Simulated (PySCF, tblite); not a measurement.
# C4H9NO: Lewis adducts, part 2 of 2

tblite 0.8.0 and PySCF 2.14.0. Atoms count from 0.

## (10) Harmonic vibrations (C₄H₁₀NO−): PBE0-D3(BJ)/ma-def2-SVP

Job settings and geometry (Å):

```
{"job": {"xc": "PBE0", "basis": "ma-def2-SVP", "d3": "d3bj", "grid": 2, "kind": "hessian"}, "charge": -1, "multiplicity": 1}
C     -1.964188     0.279559     0.858073
C     -1.350001    -0.157725    -0.460361
C      0.110727     0.355766    -0.633612
O      0.262756     1.639637    -0.449073
N      0.955874    -0.484743     0.303914
C      2.322105    -0.039713     0.321763
H     -1.841954     1.370155     0.954263
H     -3.037060     0.024779     0.931046
H     -1.433063    -0.183422     1.704771
H     -1.930235     0.261153    -1.302153
H     -1.384806    -1.261901    -0.569023
H      0.913776    -1.454028    -0.012463
H      2.312004     1.039717     0.540101
H      2.858653    -0.163055    -0.652630
H      2.906974    -0.565158     1.099330
H      0.415539     0.001988    -1.692340
```

What it wrote:

```text
coarse grid: 12696 points
cycle   1  E = -287.6233149079  dE =  4.787e-01  |g| = 9.512e-01  |ddm| = 4.160e+00
cycle   2  E = -282.8690147465  dE =  4.754e+00  |g| = 3.116e+00  |ddm| = 2.291e+02
cycle   3  E = -287.7557554150  dE = -4.887e+00  |g| = 5.708e-01  |ddm| = 2.288e+02
cycle   4  E = -287.8240168999  dE = -6.826e-02  |g| = 2.704e-01  |ddm| = 1.274e+00
cycle   5  E = -287.8416726547  dE = -1.766e-02  |g| = 9.754e-02  |ddm| = 1.328e+00
cycle   6  E = -287.8432848632  dE = -1.612e-03  |g| = 4.130e-02  |ddm| = 3.564e-01
cycle   7  E = -287.8436386320  dE = -3.538e-04  |g| = 7.144e-03  |ddm| = 9.285e-02
cycle   8  E = -287.8436509174  dE = -1.229e-05  |g| = 2.229e-03  |ddm| = 1.826e-02
cycle   9  E = -287.8436518931  dE = -9.758e-07  |g| = 6.832e-04  |ddm| = 6.304e-03
final grid: 120752 points
cycle  10  E = -287.8871205533  dE = -2.715e-05  |g| = 1.035e-02  |ddm| = 9.210e-02
cycle  11  E = -287.8870787719  dE =  4.178e-05  |g| = 1.767e-02  |ddm| = 7.380e-02
cycle  12  E = -287.8871428981  dE = -6.413e-05  |g| = 2.087e-03  |ddm| = 6.093e-02
cycle  13  E = -287.8871439048  dE = -1.007e-06  |g| = 2.366e-04  |ddm| = 1.134e-02
cycle  14  E = -287.8871439151  dE = -1.026e-08  |g| = 1.340e-04  |ddm| = 1.418e-03
cycle  15  E = -287.8871439190  dE = -3.949e-09  |g| = 2.813e-05  |ddm| = 7.038e-04
cycle  16  E = -287.8871439192  dE = -1.838e-10  |g| = 6.654e-06  |ddm| = 1.527e-04
cycle  17  E = -287.8871439192  dE = -1.103e-11  |g| = 2.581e-06  |ddm| = 5.012e-05
converged SCF energy = -287.8871439192

mode    cm-1
  1     106.0
  2     129.6
  3     180.7
  4     200.4
  5     249.6
  6     291.0
  7     393.8
  8     526.6
  9     629.6
 10     762.3
 11     815.5
 12     844.1
 13     884.0
 14     987.5
 15    1075.4
 16    1081.6
 17    1097.6
 18    1145.3
 19    1172.5
 20    1251.2
 21    1288.3
 22    1305.2
 23    1318.7
 24    1336.3
 25    1368.2
 26    1382.4
 27    1435.4
 28    1438.6
 29    1450.4
 30    1461.4
 31    1477.1
 32    1482.7
 33    2441.4
 34    2876.3
 35    2983.8
 36    3022.0
 37    3032.0
 38    3064.5
 39    3111.2
 40    3129.8
 41    3141.8
 42    3515.9
ZPE 364.189  H(298)-E 386.423  G(298)-E 282.645 kJ/mol  S 348.08 J/(mol K)
```

Run time: 11 min. Hardware: 1 thread of Arm Neoverse V2, shared host; peak memory 2.2 GiB.

Zero-point energy 364.19 kJ/mol (xTB gave 353.01).

## (11) Single point (C₄H₁₀NO−): wB97X-D3(BJ)/ma-def2-TZVP

Geometry: PBE0-D3(BJ)/ma-def2-SVP.

The job, as its differences from that of step 10:

```diff
@@ -1,2 +1,2 @@
-{"job": {"xc": "PBE0", "basis": "ma-def2-SVP", "d3": "d3bj", "grid": 2, "kind": "hessian"}, "charge": -1, "multiplicity": 1}
+{"job": {"kind": "sp", "xc": "wB97X", "basis": "ma-def2-TZVP", "d3": "d3bj", "grid": 2}, "charge": -1, "multiplicity": 1}
 C     -1.964188     0.279559     0.858073
```

What it wrote:

```text
coarse grid: 12696 points
cycle   1  E = -288.4498744455  dE =  6.948e-01  |g| = 9.880e-01  |ddm| = 2.745e+00
cycle   2  E = -286.7234723089  dE =  1.726e+00  |g| = 2.703e+00  |ddm| = 2.010e+02
cycle   3  E = -288.6408418165  dE = -1.917e+00  |g| = 2.684e-01  |ddm| = 1.995e+02
cycle   4  E = -288.6575762026  dE = -1.673e-02  |g| = 1.303e-01  |ddm| = 1.097e+00
cycle   5  E = -288.6612195211  dE = -3.643e-03  |g| = 2.435e-02  |ddm| = 6.728e-01
cycle   6  E = -288.6613860266  dE = -1.665e-04  |g| = 1.318e-02  |ddm| = 3.552e-01
cycle   7  E = -288.6614284198  dE = -4.239e-05  |g| = 3.731e-03  |ddm| = 1.163e-01
cycle   8  E = -288.6614356204  dE = -7.201e-06  |g| = 9.484e-04  |ddm| = 7.686e-02
final grid: 120752 points
cycle   9  E = -288.6473380081  dE = -5.703e-05  |g| = 5.751e-03  |ddm| = 6.949e-02
cycle  10  E = -288.6473365167  dE =  1.491e-06  |g| = 6.687e-03  |ddm| = 1.937e-02
cycle  11  E = -288.6473440229  dE = -7.506e-06  |g| = 6.481e-04  |ddm| = 1.160e-02
cycle  12  E = -288.6473441178  dE = -9.489e-08  |g| = 2.659e-04  |ddm| = 3.131e-03
cycle  13  E = -288.6473441428  dE = -2.506e-08  |g| = 4.894e-05  |ddm| = 1.170e-03
cycle  14  E = -288.6473441456  dE = -2.790e-09  |g| = 2.140e-05  |ddm| = 8.612e-04
converged SCF energy = -288.6473441456
```

Wall time 20 s (1 thread of Arm Neoverse V2, shared host); peak memory 1.1 GiB.

## (12) Single point (C₄H₁₀NO−): wB97X-D3(BJ)/ma-def2-TZVP in dichloromethane

Geometry: PBE0-D3(BJ)/ma-def2-SVP.

The job, as its differences from that of step 11:

```diff
@@ -1,2 +1,2 @@
-{"job": {"kind": "sp", "xc": "wB97X", "basis": "ma-def2-TZVP", "d3": "d3bj", "grid": 2}, "charge": -1, "multiplicity": 1}
+{"job": {"kind": "sp", "xc": "wB97X", "basis": "ma-def2-TZVP", "d3": "d3bj", "grid": 2, "solvent": "dichloromethane"}, "charge": -1, "multiplicity": 1}
 C     -1.964188     0.279559     0.858073
```

What it wrote:

```text
final grid: 120752 points
cycle   1  E = -288.7374314934  dE = -4.273e-03  |g| = 5.017e-02  |ddm| = 1.874e+00
cycle   2  E = -288.7377590311  dE = -3.275e-04  |g| = 5.179e-02  |ddm| = 3.589e-01
cycle   3  E = -288.7382404945  dE = -4.815e-04  |g| = 7.460e-03  |ddm| = 9.689e-02
cycle   4  E = -288.7382720033  dE = -3.151e-05  |g| = 4.395e-03  |ddm| = 8.115e-02
cycle   5  E = -288.7382804143  dE = -8.411e-06  |g| = 1.055e-03  |ddm| = 3.415e-02
cycle   6  E = -288.7382811367  dE = -7.224e-07  |g| = 3.985e-04  |ddm| = 5.417e-03
cycle   7  E = -288.7382812544  dE = -1.177e-07  |g| = 1.796e-04  |ddm| = 2.274e-03
cycle   8  E = -288.7382812828  dE = -2.834e-08  |g| = 4.134e-05  |ddm| = 1.513e-03
cycle   9  E = -288.7382812848  dE = -2.072e-09  |g| = 1.991e-05  |ddm| = 3.331e-04
converged SCF energy = -288.7382812848
```

Run time: 22 s. Hardware: 1 thread of Arm Neoverse V2, shared host; peak memory 1.4 GiB.

## (13) Single point (C4H9NO): wB97X-D3(BJ)/ma-def2-TZVP in dichloromethane

Geometry: PBE0-D3(BJ)/ma-def2-SVP.

Job settings and geometry (Å):

```
{"job": {"kind": "sp", "xc": "wB97X", "basis": "ma-def2-TZVP", "d3": "d3bj", "grid": 2, "solvent": "dichloromethane"}, "charge": 0, "multiplicity": 1}
C     -2.310534     0.336962     0.649342
C     -1.224390    -0.297297    -0.201526
C      0.135124     0.340703     0.021690
O      0.263009     1.534314     0.230232
N      1.195761    -0.509817    -0.054990
C      2.560447    -0.066277     0.053197
H     -2.327816     1.424897     0.495037
H     -3.299420    -0.070941     0.393622
H     -2.133414     0.157337     1.720701
H     -1.456612    -0.159984    -1.272693
H     -1.171591    -1.386118    -0.034057
H      1.010302    -1.485938    -0.240798
H      2.546818     0.978357     0.390567
H      3.088019    -0.111427    -0.914370
H      3.116282    -0.669975     0.786947
```

What it wrote:

```text
final grid: 115384 points
cycle   1  E = -288.0802063377  dE = -1.559e-03  |g| = 3.817e-02  |ddm| = 2.867e-01
cycle   2  E = -288.0802288419  dE = -2.250e-05  |g| = 4.439e-02  |ddm| = 1.295e-01
cycle   3  E = -288.0805596656  dE = -3.308e-04  |g| = 4.795e-03  |ddm| = 2.872e-02
cycle   4  E = -288.0805728402  dE = -1.317e-05  |g| = 1.722e-03  |ddm| = 2.755e-02
cycle   5  E = -288.0805747093  dE = -1.869e-06  |g| = 6.054e-04  |ddm| = 1.029e-02
cycle   6  E = -288.0805748894  dE = -1.801e-07  |g| = 1.682e-04  |ddm| = 1.625e-03
cycle   7  E = -288.0805749124  dE = -2.292e-08  |g| = 8.524e-05  |ddm| = 8.101e-04
cycle   8  E = -288.0805749146  dE = -2.215e-09  |g| = 1.584e-05  |ddm| = 1.876e-04
converged SCF energy = -288.0805749146
```

Run time: 18 s. Hardware: 1 thread of Arm Neoverse V2, shared host; peak memory 1.3 GiB.

## (14) Lewis adducts: wB97X-D3(BJ)/ma-def2-TZVP

This step combines the energies above: geometries from PBE0-D3(BJ)/ma-def2-SVP, zero-point and thermal terms from PBE0-D3(BJ)/ma-def2-SVP.

The job, as its differences from that of step 13:

```diff
@@ -1,2 +1,2 @@
-{"job": {"kind": "sp", "xc": "wB97X", "basis": "ma-def2-TZVP", "d3": "d3bj", "grid": 2, "solvent": "dichloromethane"}, "charge": 0, "multiplicity": 1}
+{"job": {"kind": "la", "atoms": [2], "partners": ["H-", "OH-"], "geom": {"xc": "PBE0", "basis": "ma-def2-SVP", "d3": "d3bj", "grid": 1}, "hess": 1, "level": {"xc": "wB97X", "basis": "ma-def2-TZVP", "d3": "d3bj", "solvents": ["dichloromethane"]}}, "charge": 0, "multiplicity": 1}
 C     -2.310534     0.336962     0.649342
```

Output (the driver's rows laid out field by field):

```text
Lewis adducts, wB97X-D3(BJ)/ma-def2-TZVP // PBE0-D3(BJ)/ma-def2-SVP

row 1
  formula                 C4H10NO
  charge                  -1
  multiplicity            1
  smiles                  CC[C@@H]([O-])NC
  kept                    yes
  pieces                  1
  point_group             C1
  partner                 H-
  start_atom              2
  bound_to                2 C 1.157
  nearest                 2 C 1.157
  parent_bonds_kept       yes
  electronic              99.41
  enthalpy                86.63
  free_energy             53.04
  solution                dichloromethane 4.15
  partner_charge          -0.038
```

Wall time 22 min (1 thread of Arm Neoverse V2, shared host); peak memory 0.32 GiB.

Some single points behind these values are not shown above.

Energy given off on binding (kJ/mol, gas phase, 298 K for the thermal columns):

```csv
partner,nearest atom,electronic,enthalpy,free energy
H-,"C2, 1.16 Å",99.4,86.6,53.0
```

Enthalpies in a continuum (kJ/mol, same sign): dichloromethane: H- 4.2.

## (15) What came out

What follows sums up all 2 parts.

| quantity | value |
| --- | --- |
| strongest single infrared mode (GFN2-xTB) | 1754 cm⁻¹, 455 km/mol |
| zero-point energy (GFN2-xTB) | 79.9 kcal/mol |
| point group | C1 |
| rotational constants (main isotopes) | 8.78, 2.07, 1.78 GHz |
| binding enthalpy (−ΔH), H- (wB97X-D3(BJ)/ma-def2-TZVP) | 86.6 kJ/mol |

**Reading.** All 39 modes are real, so the xTB geometry is a minimum. The strongest single mode, at 1754 cm⁻¹, moves mainly C2 and O3. Unscaled tight-binding wavenumbers are off by several per cent, some by more. Its intensities can rank the bands wrongly. Over 8 steps the energy fell by 0.041 eV; of the close pairs, C0–H8 changed most, 1.087 to 1.101 Å (PBE0/ma-def2-SVP). The binding enthalpy (−ΔH) at H- is 86.6 kJ/mol at wB97X-D3(BJ)/ma-def2-TZVP; zero-point and thermal terms move it by -12.8 kJ/mol from the electronic value.
